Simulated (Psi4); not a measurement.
# CF4 (tetrafluoromethane) at PBE/cc-pVTZ (density fitting, sweep point 8)

Aim: the energy of CF4 (tetrafluoromethane). The job is set up through a Python script.

The results are computed with Psi4 1.11.

3 further runs of the same task are left out: 3 set aside as unsound or not needed.

### 1 The system as given

CF4 has 5 atoms, charge 0, and is taken as a singlet. SMILES: `FC(F)(F)F`. The shape is that of a PBE0-D4/def2-TZVP optimisation.

Bond lengths: F1–C2 1.318 Å, C2–F3 1.318 Å, C2–F4 1.318 Å, C2–F5 1.318 Å. Angles: F1–C2–F3 109.5°, F1–C2–F4 109.5°, F1–C2–F5 109.5°, F3–C2–F4 109.5°, F3–C2–F5 109.5°, F4–C2–F5 109.5°.

### 2 The energy at PBE/cc-pVTZ (density fitting, sweep point 8)

Input file calc.py:

```python
import psi4

psi4.set_memory(1600000000)
psi4.set_num_threads(1)
psi4.set_output_file('run.log', False)

geom = psi4.geometry("""
F     -0.850100     0.025300     0.989500
C      0.010000    -0.014700    -0.008300
F      1.157500    -0.501300     0.420100
F     -0.464000    -0.786000    -0.966200
F      0.196600     1.203000    -0.476700
symmetry c1
""")

psi4.set_options({
    'basis': 'cc-pVTZ',
    'reference': 'rks',
    'scf_type': 'df',
    'guess': 'sadno',
})

e = psi4.energy("pbe", molecule=geom)
print(f'pbe energy: {e:.10f} Eh')
```

Run with:

```bash
$ python calc.py
```

run.log:

```text
[...]
  Running in c1 symmetry.
[...]
  Nuclear repulsion =  206.220055212762844
[...]
  Multiplicity = 1
[...]
  Nalpha       = 21
  Nbeta        = 21
[...]
    Number of basis functions: 150
[...]
   @DF-RKS iter   1:  -435.95523890822744   -4.35955e+02   1.51080e-02 ADIIS/DIIS
[...]
   @DF-RKS iter   9:  -437.24862831303290   -1.39443e-08   1.27706e-07 DIIS
[...]
    Orbital Energies [Eh]
    ---------------------
    Doubly Occupied:
       1A    -24.317774     2A    -24.317764     3A    -24.317752
       4A    -24.317734     5A    -10.206017     6A     -1.277370
       7A     -1.163350     8A     -1.163331     9A     -1.163307
      10A     -0.665127    11A     -0.581098    12A     -0.581091
      13A     -0.581083    14A     -0.443027    15A     -0.443019
      16A     -0.422284    17A     -0.422278    18A     -0.422275
      19A     -0.374761    20A     -0.374752    21A     -0.374747
[...]
  @DF-RKS Final Energy:  -437.24862831303290
   => Energetics <=
    Nuclear Repulsion Energy =            206.2200552127628441
    One-Electron Energy =               -1017.6668794543018066
    Two-Electron Energy =                 421.0678730844246616
    DFT Exchange-Correlation Energy =     -46.8696771559186161
    Empirical Dispersion Energy =           0.0000000000000000
    VV10 Nonlocal Energy =                  0.0000000000000000
    Total Energy =                       -437.2486283130328957
[...]
 Multipole Moments:
 ------------------------------------------------------------------------------------
     Multipole            Electronic (a.u.)      Nuclear  (a.u.)        Total (a.u.)
 ------------------------------------------------------------------------------------
 L = 1.  Multiply by 2.5417464519 to convert [e a0] to [Debye]
 Dipole X            :         -0.0000172           -0.0000000           -0.0000172
 Dipole Y            :          0.0001255            0.0000257            0.0001512
 Dipole Z            :          0.0000822            0.0000129            0.0000950
 Magnitude           :                                                    0.0001795
[...]
```

Standard output:

```text
pbe energy: -437.2486283130 Eh
```

It took 7.8 s on 1 thread of Intel Xeon Platinum 8259CL at 2.50GHz (Skylake/Cascade Lake), shared host; peak memory 0.66 GiB.

### 3 Results

Level: PBE/cc-pVTZ (density fitting, sweep point 8).

| quantity | value |
| --- | --- |
| total energy | -437.24863 Eh |
| dipole moment | 0.00 D |
| HOMO energy | -10.20 eV |
| LUMO energy | 2.96 eV |
| HOMO–LUMO gap | 13.15 eV |
